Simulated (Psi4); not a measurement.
# U-wB97X-V/def2-TZVPPD run of AlO (oxoaluminum)

What is the vertical ionisation energy of AlO (oxoaluminum) at U-wB97X-V/def2-TZVPPD? 

The results are computed with Psi4 1.11.

1 further run of the same task is left out (it didn't finish).

**1. The structure to begin with**

AlO has 2 atoms, charge 0, and is taken as a doublet. SMILES: `[O]=[Al]`. The coordinates come from a PBE0-D4/def2-TZVP relaxation.

Bond lengths: O1–Al2 1.620 Å.

**2. The energy at U-wB97X-V/def2-TZVPPD**

The input, alo.json:

```json
{
 "schema_name": "qcschema_input",
 "schema_version": 1,
 "molecule": {
  "schema_name": "qcschema_molecule",
  "schema_version": 2,
  "symbols": ["O", "Al"],
  "geometry": [0.0, 0.0, -0.04709198, 0.0, 0.0, 3.01405648],
  "molecular_charge": 0,
  "molecular_multiplicity": 2,
  "fix_symmetry": "c1",
  "fix_com": true,
  "fix_orientation": true
 },
 "driver": "energy",
 "model": {
  "method": "wb97x-v",
  "basis": "def2-TZVPPD"
 },
 "keywords": {
  "reference": "uks",
  "puream": true,
  "e_convergence": 1e-09,
  "d_convergence": 1e-08,
  "scf_type": "pk",
  "dft_radial_points": 99,
  "dft_spherical_points": 590,
  "maxiter": 100
 }
}
```

Run with:

```console
$ psi4 --qcschema alo.json -n 1 --memory 2200MB
```

stdout:

```text
[...]
  Running in c1 symmetry.
[...]
  Nuclear repulsion =   33.974177129586195
[...]
  Multiplicity = 2
[...]
  Nalpha       = 11
  Nbeta        = 10
[...]
    Number of basis functions: 88
[...]
   @UKS iter   1:  -317.17880781397804   -4.69423e-01   1.07909e-02 ADIIS/DIIS
[...]
   @UKS iter  16:  -317.57481946064883   -3.35376e-12   2.96306e-09 DIIS
[...]
   @S^2 Observed:                7.627540176E-01
[...]
    Orbital Energies [Eh]
    ---------------------
    Alpha Occupied:
       1A    -56.085519     2A    -19.175454     3A     -4.271932
       4A     -2.816357     5A     -2.816357     6A     -2.814331
       7A     -1.014198     8A     -0.482989     9A     -0.392902
      10A     -0.392902    11A     -0.367259
    Alpha Virtual:
      12A      0.013509    13A      0.013509    14A      0.057455
      15A      0.063752    16A      0.112992    17A      0.112992
      18A      0.123605    19A      0.129203    20A      0.129203
      21A      0.174038    22A      0.174038    23A      0.184335
      24A      0.290828    25A      0.303456    26A      0.303456
[...]
  @UKS Final Energy:  -317.57481946064883
   => Energetics <=
    Nuclear Repulsion Energy =             33.9741771295861952
    One-Electron Energy =                -508.7660535404871780
    Two-Electron Energy =                 177.1620858585784788
    DFT Exchange-Correlation Energy =     -20.0343132465264198
    Empirical Dispersion Energy =           0.0000000000000000
    VV10 Nonlocal Energy =                  0.0892843382000662
    Total Energy =                       -317.5748194606488255
[...]
 Multipole Moments:
 ------------------------------------------------------------------------------------
     Multipole            Electronic (a.u.)      Nuclear  (a.u.)        Total (a.u.)
 ------------------------------------------------------------------------------------
 L = 1.  Multiply by 2.5417464519 to convert [e a0] to [Debye]
 Dipole X            :          0.0000000            0.0000000            0.0000000
 Dipole Y            :          0.0000000            0.0000000            0.0000000
 Dipole Z            :        -37.0322639           38.8059984            1.7737345
 Magnitude           :                                                    1.7737345
[...]
```

The result, in JSON:

```text
{
 "driver": "energy",
 "model": {
  "method": "wb97x-v",
  "basis": "def2-TZVPPD"
 },
 "success": true,
 "return_result": -317.5748194606488,
 "properties": {
  "calcinfo_nbasis": 88,
  "calcinfo_nmo": 88,
  "calcinfo_nalpha": 11,
  "calcinfo_nbeta": 10,
  "calcinfo_natom": 2,
  "nuclear_repulsion_energy": 33.974177129586195,
  "return_energy": -317.5748194606488,
  "scf_one_electron_energy": -508.7660535404872,
  "scf_two_electron_energy": 177.16208585857848,
  "scf_vv10_energy": 0.08928433820006618,
  "scf_xc_energy": -20.03431324652642,
  "scf_dipole_moment": [3.014727511596258e-10, 8.02233430463727e-10, 1.773734491028705],
  "scf_total_energy": -317.5748194606488,
  "scf_iterations": 16
 }
}
```

It took 47 s on 1 thread of Intel Xeon at 2.50GHz (Skylake/Cascade Lake), shared host; peak memory 0.65 GiB.

**3. The singlet cation, same level**

The input, alo.xyz:

```xyz
2
AlO
O      0.000000     0.000000    -0.024920
Al     0.000000     0.000000     1.594970
```

The input, alo_ase.py:

```python
import numpy as np
from ase.calculators.psi4 import Psi4
from ase.io import read

a = read('alo.xyz')
calc = Psi4(atoms=a, method='wb97x-v', basis='def2-TZVPPD', memory='2200MB', num_threads=1, charge=1, multiplicity=1, label='calc', reference='rks')
calc.psi4.set_options({'puream': True, 'e_convergence': 1e-09, 'd_convergence': 1e-08, 'scf_type': 'pk', 'dft_radial_points': 99, 'dft_spherical_points': 590})
a.calc = calc

print(f'energy: {a.get_potential_energy():.6f} eV')
```

Run with:

```console
$ python alo_ase.py
```

calc.dat:

```text
[...]
  Running in c1 symmetry.
[...]
  Nuclear repulsion =   33.974177203192809
[...]
  Multiplicity = 1
[...]
  Nalpha       = 10
  Nbeta        = 10
[...]
    Number of basis functions: 88
[...]
   @RKS iter   1:  -316.76327657131969   -5.38917e-02   1.06346e-02 ADIIS/DIIS
[...]
   @RKS iter  12:  -317.19475484834379   -2.97860e-11   8.90711e-09 DIIS
[...]
    Orbital Energies [Eh]
    ---------------------
    Doubly Occupied:
       1A    -56.452256     2A    -19.468311     3A     -4.628967
       4A     -3.172474     5A     -3.172474     6A     -3.171304
       7A     -1.278547     8A     -0.710299     9A     -0.658227
      10A     -0.658227
[...]
  @RKS Final Energy:  -317.19475484834379
   => Energetics <=
    Nuclear Repulsion Energy =             33.9741772031928093
    One-Electron Energy =                -502.0635699431704779
    Two-Electron Energy =                 170.7132255532052625
    DFT Exchange-Correlation Energy =     -19.9048643324347374
    Empirical Dispersion Energy =           0.0000000000000000
    VV10 Nonlocal Energy =                  0.0862766708632887
    Total Energy =                       -317.1947548483437913
[...]
 Multipole Moments:
 ------------------------------------------------------------------------------------
     Multipole            Electronic (a.u.)      Nuclear  (a.u.)        Total (a.u.)
 ------------------------------------------------------------------------------------
 L = 1.  Multiply by 2.5417464519 to convert [e a0] to [Debye]
 Dipole X            :         -0.0000000            0.0000000           -0.0000000
 Dipole Y            :          0.0000000            0.0000000            0.0000000
 Dipole Z            :          3.5647208           -0.5640171            3.0007037
 Magnitude           :                                                    3.0007037
[...]
```

The script printed:

```text
energy: -8631.308919 eV
```

Run time: 32 s. Hardware: 1 thread of Intel Xeon at 2.50GHz (Skylake/Cascade Lake), shared host; peak memory 0.66 GiB.

**4. Summary of results**

Level: U-wB97X-V/def2-TZVPPD.

| quantity | value |
| --- | --- |
| doublet AlO: total energy | -317.57482 Eh |
| doublet AlO: dipole moment | 4.51 D |
| doublet AlO: HOMO energy (highest over α and β) | -9.99 eV |
| doublet AlO: LUMO energy (lowest over α and β) | -2.58 eV |
| doublet AlO: ⟨S²⟩ | 0.763 |
| singlet cation: total energy | -317.19475 Eh |
| singlet cation: HOMO energy | -17.91 eV |
| singlet cation: LUMO energy | -10.65 eV |
| singlet cation: HOMO–LUMO gap | 7.26 eV |
| vertical ionisation energy (to the singlet cation) | 10.342 eV |

**Reading.** The vertical ionisation energy comes to 10.34 eV (998 kJ/mol). Only the singlet of the ionised species was computed; a triplet could lie lower.
